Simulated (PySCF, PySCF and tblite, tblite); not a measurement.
# C₅H₁₀S: a path driven as ring inversion, and NMR exchange

How fast is ring inversion in C₅H₁₀S (`C[C@H]1CCSC1`), and when do the exchanging lines merge?

Programs: PySCF 2.14.0 with density-fitted response routines of our own, and tblite 0.8.0. All values are computed, except where a source is named. Atoms count from 0 throughout.

## 1. The starting structure

16 atoms, charge 0, multiplicity 1; geometry from: force field or distance geometry start.

Bonds of the start (Å): C0–C1 1.51, C0–H6 1.09, C0–H7 1.10, C0–H8 1.09, C1–C2 1.54, C1–C5 1.52, C1–H9 1.11, C2–C3 1.52, C2–H10 1.09, C2–H11 1.10, C3–H12 1.11, C3–H13 1.09, C3–S4 1.80, C5–H14 1.09, C5–H15 1.10, S4–C5 1.82.

## 2. GFN2-xTB relaxation, start minimum

Job settings and geometry (Å):

```
{"job": {"xc": "GFN2-xTB", "basis": "xTB", "kind": "relax"}, "charge": 0, "multiplicity": 1}
C     -1.751400    -0.682500     0.032400
C     -0.434500    -0.025400     0.379700
C      0.762500    -0.766000    -0.239000
C      1.983400     0.090000     0.032500
S      1.425200     1.797100    -0.131500
C     -0.352000     1.409100    -0.112900
H     -1.796300    -1.707400     0.396900
H     -2.585600    -0.124600     0.489500
H     -1.913400    -0.705300    -1.049200
H     -0.324800    -0.044500     1.487200
H      0.867500    -1.771800     0.169500
H      0.606100    -0.874900    -1.323800
H      2.332100    -0.066600     1.076000
H      2.805900    -0.141900    -0.652100
H     -0.744800     1.522100    -1.124200
H     -0.887600     2.101600     0.557800
```

Started as:

```sh
$ OMP_NUM_THREADS=1 python ens_run.py task.json out
```

The driver reads the study from task.json and runs its stages one after another.

Output:

```text
step      E/eV     max force
  0    -518.59233    0.977
  1    -518.62896    0.373
  2    -518.63720    0.178
  3    -518.64104    0.176
  4    -518.64382    0.154
  5    -518.64585    0.106
  6    -518.64693    0.078
  7    -518.64761    0.062
  8    -518.64816    0.063
  9    -518.64850    0.046
 10    -518.64864    0.025
 11    -518.64871    0.024
 12    -518.64880    0.023
 13    -518.64891    0.029
 14    -518.64899    0.020
 15    -518.64904    0.017
 16    -518.64908    0.013
 17    -518.64911    0.014
 18    -518.64914    0.015
 19    -518.64917    0.013
 20    -518.64920    0.011
 21    -518.64922    0.010
 22    -518.64923    0.011
 23    -518.64924    0.008
 24    -518.64925    0.007
 25    -518.64926    0.008
 26    -518.64927    0.008
 27    -518.64928    0.008
 28    -518.64928    0.006
 29    -518.64929    0.006
 30    -518.64929    0.005
 31    -518.64930    0.007
 32    -518.64931    0.008
 33    -518.64931    0.009
 34    -518.64932    0.009
 35    -518.64933    0.008
 36    -518.64933    0.007
 37    -518.64934    0.005
 38    -518.64934    0.005
 39    -518.64934    0.004
 40    -518.64935    0.004
 41    -518.64935    0.005
 42    -518.64935    0.004
 43    -518.64936    0.004
 44    -518.64936    0.004
 45    -518.64936    0.005
 46    -518.64936    0.005
 47    -518.64937    0.004
 48    -518.64937    0.004
 49    -518.64937    0.004
 50    -518.64937    0.003
 51    -518.64938    0.002
```

Gain 0.057 eV; displacement 0.03 Å root mean square.

## 3. Relaxed scan, ring torsion 2 driven

Job settings and geometry (Å):

```
{"job": {"xc": "GFN2-xTB", "basis": "xTB", "coordinate": [["t", [2, 3, 4, 5], 1.0]], "kind": "drive"}, "charge": 0, "multiplicity": 1}
C     -1.775804    -0.682317     0.037348
C     -0.436515    -0.048250     0.389540
C      0.752240    -0.771661    -0.243726
C      1.976358     0.078518     0.046236
S      1.434882     1.820814    -0.120610
C     -0.341105     1.389071    -0.108007
H     -1.818786    -1.703363     0.409141
H     -2.592334    -0.118784     0.482606
H     -1.917618    -0.701246    -1.041290
H     -0.309228    -0.053543     1.477892
H      0.874758    -1.777548     0.159453
H      0.596616    -0.845937    -1.322324
H      2.332661    -0.061098     1.067405
H      2.795621    -0.093974    -0.648255
H     -0.716625     1.480362    -1.128399
H     -0.862720     2.097901     0.531579
```

Output:

```text
point  coordinate     E/eV
  0      7.000     -518.64510
  1      0.200     -518.63393
  2     -6.500     -518.61650
  3    -13.400     -518.59883
```

The highest point is number 3, 1.1 kcal/mol above the first.

## 4. Relaxed scan, ring torsion 0 driven

Job settings and geometry (Å):

```
{"job": {"xc": "GFN2-xTB", "basis": "xTB", "coordinate": [["t", [5, 1, 2, 3], 1.0]], "kind": "drive"}, "charge": 0, "multiplicity": 1}
C     -1.776614    -0.681697     0.028738
C     -0.437683    -0.049826     0.386325
C      0.751504    -0.770011    -0.249895
C      1.975718     0.078418     0.044736
S      1.434472     1.821819    -0.111250
C     -0.341646     1.390052    -0.103725
H     -1.820718    -1.704425     0.395677
H     -2.593843    -0.119786     0.474763
H     -1.916477    -0.695660    -1.050257
H     -0.311520    -0.060868     1.474813
H      0.873927    -1.777958     0.148123
H      0.596278    -0.838702    -1.328927
H      2.332578    -0.067404     1.064836
H      2.794545    -0.089982    -0.651277
H     -0.715362     1.486081    -1.124399
H     -0.864292     2.096013     0.538320
```

Output:

```text
point  coordinate     E/eV
  0     36.900     -518.59557
  1     21.800     -518.55770
  2      7.300     -518.54562
  3     -7.200     -518.54387
  4    -21.700     -518.55032
  5    -36.400     -518.57795
  6    -50.100     -518.62651
```

The highest point is number 3, 1.2 kcal/mol above the first.

## 5. Nudged elastic band, leg 1

Job settings and geometry (Å):

```
{"job": {"xc": "GFN2-xTB", "basis": "xTB", "kind": "neb"}, "charge": 0, "multiplicity": 1}
C     -1.775804    -0.682317     0.037348
C     -0.436515    -0.048250     0.389540
C      0.752240    -0.771661    -0.243726
C      1.976358     0.078518     0.046236
S      1.434882     1.820814    -0.120610
C     -0.341105     1.389071    -0.108007
H     -1.818786    -1.703363     0.409141
H     -2.592334    -0.118784     0.482606
H     -1.917618    -0.701246    -1.041290
H     -0.309228    -0.053543     1.477892
H      0.874758    -1.777548     0.159453
H      0.596616    -0.845937    -1.322324
H      2.332661    -0.061098     1.067405
H      2.795621    -0.093974    -0.648255
H     -0.716625     1.480362    -1.128399
H     -0.862720     2.097901     0.531579
```

Output:

```text
image   E - E0 / eV
  0       0.0000
  1       0.0287
  2       0.0786
  3       0.1022
  4       0.1039
  5       0.0803
  6       0.0215
```

The highest point is number 4, 2.4 kcal/mol above the first.

## 6. Saddle search, leg 1

Job settings and geometry (Å):

```
{"job": {"xc": "GFN2-xTB", "basis": "xTB", "kind": "saddle"}, "charge": 0, "multiplicity": 1}
C     -1.649044    -0.614446    -0.370220
C     -0.526739    -0.075786     0.513645
C      0.798365    -0.845298     0.315791
C      1.809262     0.071499    -0.357800
S      1.512095     1.707351     0.373939
C     -0.274216     1.409880     0.220397
H     -1.866895    -1.649111    -0.114426
H     -2.556161    -0.031092    -0.224312
H     -1.373086    -0.566833    -1.421325
H     -0.837449    -0.176779     1.557104
H      1.191946    -1.148327     1.287357
H      0.644896    -1.743414    -0.282686
H      2.839641    -0.218755    -0.170502
H      1.642696     0.146085    -1.433904
H     -0.560266     1.664291    -0.801856
H     -0.795044     2.070734     0.908798
```

Output:

```text
step      E/eV     max force
  0    -518.54543   0.0366
  1    -518.54472   0.0555
  2    -518.54385   0.0953
  3    -518.54432   0.0416
  4    -518.54444   0.0449
  5    -518.54435   0.0493
  6    -518.54445   0.0133
  7    -518.54446   0.0014
lowest wavenumbers (cm-1): -39.9 188.6 243.7 323.2 412.8 429.2
```

Point group C1; 1 imaginary mode, 40i cm⁻¹, carried by C0, C2, C5, C3. Steps downhill from it reached both ends.

## 7. Shieldings, start: PBE0/pcSseg-1 in cyclohexane

Job settings and geometry (Å):

```
{"job": {"kind": "nmr", "xc": "PBE0", "basis": "pcSseg-1", "solvent": "cyclohexane", "pop": false}, "charge": 0, "multiplicity": 1}
C     -1.775804    -0.682317     0.037348
C     -0.436515    -0.048250     0.389540
C      0.752240    -0.771661    -0.243726
C      1.976358     0.078518     0.046236
S      1.434882     1.820814    -0.120610
C     -0.341105     1.389071    -0.108007
H     -1.818786    -1.703363     0.409141
H     -2.592334    -0.118784     0.482606
H     -1.917618    -0.701246    -1.041290
H     -0.309228    -0.053543     1.477892
H      0.874758    -1.777548     0.159453
H      0.596616    -0.845937    -1.322324
H      2.332661    -0.061098     1.067405
H      2.795621    -0.093974    -0.648255
H     -0.716625     1.480362    -1.128399
H     -0.862720     2.097901     0.531579
```

Output:

```text
coarse grid: 13256 points
cycle   1  E = -594.2588732443  dE =  5.963e-01  |g| = 3.199e-01  |ddm| = 3.511e+00
cycle   2  E = -594.2609682480  dE = -2.095e-03  |g| = 3.259e-01  |ddm| = 6.293e-01
cycle   3  E = -594.2882738314  dE = -2.731e-02  |g| = 4.290e-02  |ddm| = 3.139e-01
cycle   4  E = -594.2886778948  dE = -4.041e-04  |g| = 1.956e-02  |ddm| = 8.320e-02
cycle   5  E = -594.2887658586  dE = -8.796e-05  |g| = 4.181e-03  |ddm| = 2.369e-02
cycle   6  E = -594.2887696534  dE = -3.795e-06  |g| = 1.191e-03  |ddm| = 4.037e-03
final grid: 121512 points
cycle   7  E = -594.3286391917  dE = -3.845e-05  |g| = 9.300e-03  |ddm| = 3.369e-02
cycle   8  E = -594.3286246774  dE =  1.451e-05  |g| = 1.194e-02  |ddm| = 1.982e-02
cycle   9  E = -594.3286611886  dE = -3.651e-05  |g| = 7.142e-04  |ddm| = 1.205e-02
cycle  10  E = -594.3286613056  dE = -1.170e-07  |g| = 2.075e-04  |ddm| = 9.054e-04
cycle  11  E = -594.3286613156  dE = -1.001e-08  |g| = 3.805e-05  |ddm| = 1.874e-04
cycle  12  E = -594.3286613160  dE = -3.594e-10  |g| = 1.027e-05  |ddm| = 5.528e-05
converged SCF energy = -594.3286613160

GIAO shielding tensors (ppm)
atom      isotropic    diamagn.    paramagn.     s11        s22        s33       span
  0 C      167.059     245.343     -78.284    150.339    162.037    188.801     38.461
  1 C      143.740     247.205    -103.465    118.658    150.576    161.986     43.328
  2 C      144.797     248.100    -103.302    116.558    151.470    166.364     49.806
  3 C      150.028     248.930     -98.902    113.612    164.943    171.529     57.916
  4 S      527.866    1055.083    -527.217    265.965    524.090    793.543    527.578
  5 C      143.964     249.226    -105.262    107.046    152.274    172.570     65.524
  6 H       30.284      29.246       1.039     25.350     27.875     37.628     12.278
  7 H       30.367      28.968       1.399     25.430     27.955     37.716     12.286
  8 H       30.992      29.842       1.150     27.069     29.066     36.841      9.772
  9 H       29.809      32.157      -2.348     26.063     28.137     35.227      9.164
 10 H       29.722      30.902      -1.180     24.742     27.969     36.457     11.714
 11 H       30.441      31.391      -0.950     25.949     29.358     36.015     10.066
 12 H       28.664      29.844      -1.179     22.857     26.561     36.575     13.718
 13 H       28.839      28.991      -0.152     23.401     26.303     36.812     13.411
 14 H       29.232      30.866      -1.634     23.359     28.608     35.731     12.373
 15 H       28.875      30.189      -1.314     23.481     27.369     35.775     12.294
```

It took 18 s on 1 thread of Arm Neoverse V1, shared host; peak memory 0.85 GiB.

This run: HOMO -6.16 eV, LUMO 1.07 eV; dipole 2.56 D.

## 8. Shieldings, saddle of leg 1: PBE0/pcSseg-1 in cyclohexane

Job settings and geometry (Å):

```
{"job": {"kind": "nmr", "xc": "PBE0", "basis": "pcSseg-1", "solvent": "cyclohexane", "pop": false}, "charge": 0, "multiplicity": 1}
C     -1.692998    -0.623298    -0.299287
C     -0.518135    -0.071487     0.501822
C      0.791211    -0.852808     0.243455
C      1.851054     0.100396    -0.298893
S      1.489026     1.718633     0.444590
C     -0.274655     1.400928     0.158888
H     -1.896307    -1.652619    -0.013130
H     -2.588043    -0.032978    -0.115036
H     -1.475704    -0.596100    -1.365367
H     -0.760839    -0.138513     1.566415
H      1.145771    -1.290819     1.176835
H      0.625847    -1.664187    -0.466539
H      2.863631    -0.190784    -0.032075
H      1.780176     0.211631    -1.382139
H     -0.482060     1.601280    -0.894255
H     -0.857974     2.080726     0.774716
```

Output:

```text
coarse grid: 13256 points
cycle   1  E = -594.2530570518  dE =  5.965e-01  |g| = 3.226e-01  |ddm| = 3.507e+00
cycle   2  E = -594.2539647763  dE = -9.077e-04  |g| = 3.347e-01  |ddm| = 6.327e-01
cycle   3  E = -594.2827972665  dE = -2.883e-02  |g| = 4.480e-02  |ddm| = 3.205e-01
cycle   4  E = -594.2832339456  dE = -4.367e-04  |g| = 2.001e-02  |ddm| = 7.978e-02
cycle   5  E = -594.2833257320  dE = -9.179e-05  |g| = 4.301e-03  |ddm| = 2.345e-02
cycle   6  E = -594.2833297556  dE = -4.024e-06  |g| = 1.193e-03  |ddm| = 4.067e-03
final grid: 121512 points
cycle   7  E = -594.3239688354  dE = -3.735e-05  |g| = 9.591e-03  |ddm| = 2.988e-02
cycle   8  E = -594.3239531409  dE =  1.569e-05  |g| = 1.237e-02  |ddm| = 2.010e-02
cycle   9  E = -594.3239921219  dE = -3.898e-05  |g| = 8.087e-04  |ddm| = 1.223e-02
cycle  10  E = -594.3239922716  dE = -1.497e-07  |g| = 2.219e-04  |ddm| = 9.506e-04
cycle  11  E = -594.3239922830  dE = -1.145e-08  |g| = 4.395e-05  |ddm| = 1.968e-04
cycle  12  E = -594.3239922835  dE = -4.693e-10  |g| = 1.050e-05  |ddm| = 5.815e-05
converged SCF energy = -594.3239922835

GIAO shielding tensors (ppm)
atom      isotropic    diamagn.    paramagn.     s11        s22        s33       span
  0 C      164.098     246.342     -82.244    152.340    155.132    184.823     32.483
  1 C      146.733     246.389     -99.656    115.082    156.190    168.928     53.846
  2 C      147.170     247.191    -100.021    110.828    162.919    167.764     56.936
  3 C      147.612     249.250    -101.638    111.959    158.397    172.480     60.521
  4 S      491.088    1055.210    -564.122    271.703    463.165    738.395    466.692
  5 C      139.749     248.985    -109.236    103.163    147.926    168.158     64.995
  6 H       30.339      29.406       0.933     25.475     27.773     37.769     12.294
  7 H       30.595      29.252       1.344     25.571     28.287     37.929     12.358
  8 H       30.976      30.290       0.686     26.989     29.634     36.305      9.316
  9 H       29.388      31.688      -2.300     25.916     26.890     35.357      9.441
 10 H       29.520      30.572      -1.051     24.307     27.949     36.305     11.998
 11 H       30.272      31.151      -0.879     24.942     29.275     36.599     11.657
 12 H       28.983      29.051      -0.069     23.572     26.266     37.109     13.538
 13 H       28.828      30.042      -1.213     22.862     27.297     36.326     13.464
 14 H       29.330      30.733      -1.404     22.830     29.397     35.762     12.932
 15 H       28.806      30.003      -1.197     23.801     26.912     35.704     11.903
```

Wall time 17 s (1 thread of Arm Neoverse V1, shared host); peak memory 0.85 GiB.

Key values: HOMO -6.29 eV, LUMO 0.99 eV; dipole 2.28 D.

## 9. Shieldings, end: PBE0/pcSseg-1 in cyclohexane

Job settings and geometry (Å):

```
{"job": {"kind": "nmr", "xc": "PBE0", "basis": "pcSseg-1", "solvent": "cyclohexane", "pop": false}, "charge": 0, "multiplicity": 1}
C     -1.425348    -0.517662    -0.685087
C     -0.605129    -0.080149     0.524774
C      0.769450    -0.752004     0.565343
C      1.619658    -0.124131    -0.528549
S      1.115317     1.633189    -0.636975
C     -0.313799     1.414962     0.482070
H     -1.528136    -1.600362    -0.705033
H     -2.420055    -0.079199    -0.643559
H     -0.950650    -0.195012    -1.608293
H     -1.162292    -0.317251     1.437444
H      1.229324    -0.564638     1.538059
H      0.693720    -1.830475     0.422720
H      2.684637    -0.162172    -0.308050
H      1.441442    -0.583240    -1.500541
H     -1.143597     1.998967     0.089877
H     -0.033123     1.799805     1.463407
```

Output:

```text
coarse grid: 13256 points
cycle   1  E = -594.2572983237  dE =  5.998e-01  |g| = 3.238e-01  |ddm| = 3.496e+00
cycle   2  E = -594.2575197562  dE = -2.214e-04  |g| = 3.412e-01  |ddm| = 6.393e-01
cycle   3  E = -594.2872547751  dE = -2.974e-02  |g| = 4.464e-02  |ddm| = 3.273e-01
cycle   4  E = -594.2876786750  dE = -4.239e-04  |g| = 1.895e-02  |ddm| = 8.077e-02
cycle   5  E = -594.2877596065  dE = -8.093e-05  |g| = 4.782e-03  |ddm| = 2.322e-02
cycle   6  E = -594.2877648030  dE = -5.197e-06  |g| = 9.314e-04  |ddm| = 4.387e-03
final grid: 121512 points
cycle   7  E = -594.3280017668  dE = -4.275e-05  |g| = 9.349e-03  |ddm| = 3.316e-02
cycle   8  E = -594.3279856439  dE =  1.612e-05  |g| = 1.228e-02  |ddm| = 1.949e-02
cycle   9  E = -594.3280238869  dE = -3.824e-05  |g| = 7.263e-04  |ddm| = 1.203e-02
cycle  10  E = -594.3280240057  dE = -1.188e-07  |g| = 2.057e-04  |ddm| = 9.223e-04
cycle  11  E = -594.3280240155  dE = -9.800e-09  |g| = 4.663e-05  |ddm| = 1.933e-04
cycle  12  E = -594.3280240160  dE = -5.166e-10  |g| = 9.830e-06  |ddm| = 6.596e-05
converged SCF energy = -594.3280240160

GIAO shielding tensors (ppm)
atom      isotropic    diamagn.    paramagn.     s11        s22        s33       span
  0 C      168.022     247.647     -79.625    141.781    171.460    190.825     49.044
  1 C      146.259     246.122     -99.863    122.544    154.142    162.093     39.549
  2 C      147.485     247.487    -100.002    119.604    151.937    170.915     51.311
  3 C      153.103     249.333     -96.230    113.666    163.707    181.938     68.272
  4 S      554.364    1055.161    -500.797    285.468    532.803    844.821    559.353
  5 C      143.918     249.327    -105.409    108.978    153.608    169.167     60.189
  6 H       31.062      30.067       0.996     26.014     28.618     38.556     12.542
  7 H       30.728      29.634       1.094     25.873     27.897     38.412     12.539
  8 H       30.399      30.062       0.337     25.163     30.755     35.279     10.116
  9 H       29.273      31.345      -2.072     25.007     26.306     36.507     11.501
 10 H       29.940      30.799      -0.859     24.657     27.362     37.799     13.142
 11 H       29.938      30.694      -0.756     25.330     27.292     37.194     11.864
 12 H       28.765      29.052      -0.288     22.920     26.317     37.057     14.138
 13 H       28.741      30.225      -1.484     24.077     25.852     36.293     12.216
 14 H       29.194      30.333      -1.139     24.492     26.731     36.358     11.867
 15 H       28.607      30.349      -1.742     22.165     26.723     36.934     14.770
```

It took 18 s on 1 thread of Arm Neoverse V1, shared host; peak memory 0.81 GiB.

Key values: HOMO -6.17 eV, LUMO 1.17 eV; dipole 2.47 D.

## 10. Barriers, rates and exchange

Job settings and geometry (Å):

```
{"job": {"smiles": "CC1CCSC1", "charge": 0, "mult": 1, "motion": "ring", "what": "5-membered ring", "atoms": [1, 2, 3, 4, 5], "ring": [1, 2, 3, 4, 5], "study": "path", "level": {"kind": "nmr", "xc": "PBE0", "basis": "pcSseg-1", "solvent": "cyclohexane"}, "fields": [80, 90, 500], "first": 2, "seed": 998, "kind": "path"}, "charge": 0, "multiplicity": 1}
C     -1.775804    -0.682317     0.037348
C     -0.436515    -0.048250     0.389540
C      0.752240    -0.771661    -0.243726
C      1.976358     0.078518     0.046236
S      1.434882     1.820814    -0.120610
C     -0.341105     1.389071    -0.108007
H     -1.818786    -1.703363     0.409141
H     -2.592334    -0.118784     0.482606
H     -1.917618    -0.701246    -1.041290
H     -0.309228    -0.053543     1.477892
H      0.874758    -1.777548     0.159453
H      0.596616    -0.845937    -1.322324
H      2.332661    -0.061098     1.067405
H      2.795621    -0.093974    -0.648255
H     -0.716625     1.480362    -1.128399
H     -0.862720     2.097901     0.531579
```

Output:

```text
stationary points (kcal/mol above the start)
  n  kind          group   xTB      DFT    lowest mode
  0  minimum      C1       0.00     0.00      95.2
  1  saddle       C1       2.42     2.89     -39.9
  2  minimum      C1       0.49     0.07      93.4

GFN2-xTB energies: T/K, barrier G, reaction G (kcal/mol), k forward, k back (1/s)
 150.00     2.64     0.61   4.52e+08   3.45e+09
 200.00     2.75     0.62   4.12e+09   1.98e+10
 250.00     2.88     0.65   1.57e+10   5.77e+10
 298.15     3.03     0.67   3.75e+10   1.16e+11
 350.00     3.20     0.70   7.37e+10   2.02e+11
 400.00     3.37     0.73    1.2e+11   3.01e+11
 500.00     3.74     0.79   2.41e+11   5.33e+11

PBE0/pcSseg-1 + D3(BJ), IEF-PCM cyclohexane energies: T/K, barrier G, reaction G (kcal/mol), k forward, k back (1/s)
 150.00     3.11     0.18   9.33e+07    1.7e+08
 200.00     3.22     0.20   1.26e+09   2.07e+09
 250.00     3.35     0.22   6.09e+09   9.47e+09
 298.15     3.50     0.24   1.69e+10   2.56e+10
 350.00     3.67     0.27   3.75e+10   5.55e+10
 400.00     3.84     0.30   6.66e+10   9.73e+10
 500.00     4.21     0.36    1.5e+11   2.16e+11
```

Barriers by level (kcal/mol; entropies in cal/(mol K)). Zero-point and thermal terms come from xTB in every row. ΔG‡ leaves symmetry out; the rate counts one path; effective ΔG‡, where given, is the barrier that would give that rate by Eyring's equation alone:

```tsv
level	ΔE‡	with zero-point	ΔH‡	ΔS‡	ΔG‡ (298 K)	ΔE of reaction	k at 298 K (1/s)	effective ΔG‡
GFN2-xTB	2.42	2.46	1.94	-3.7	3.03	0.49	3.8e+10	3.03
PBE0/pcSseg-1 + D3(BJ), IEF-PCM cyclohexane	2.89	2.93	2.41	-3.7	3.50	0.07	1.7e+10	3.50
```

Sites that the driver pairs across this motion, and where their lines would merge (no couplings; faster rotations or exchange between molecules can average them sooner):

```tsv
nucleus	sites: shielding (ppm)	proton frequency (MHz)	spread (Hz)	coalescence (K)	lines at 298 K
$^{13}$C	C3: 150.0; C3 (end): 153.1	500	387	67	–
$^{13}$C	C2: 144.8; C2 (end): 147.5	500	338	66	–
$^{13}$C	C1: 143.7; C1 (end): 146.3	500	317	66	–
$^{1}$H	H9: 29.81; H9 (end): 29.27	500	268	66	–
$^{1}$H	H11: 30.44; H11 (end): 29.94	500	251	65	–
$^{1}$H	H15: 28.88; H15 (end): 28.61	500	134	63	–
$^{13}$C	C0: 167.1; C0 (end): 168.0	500	121	63	–
$^{1}$H	H10: 29.72; H10 (end): 29.94	500	108	63	–
```

Rows that set an atom against itself at the end compare its shielding in the two forms.

[end of part 1 of 2]
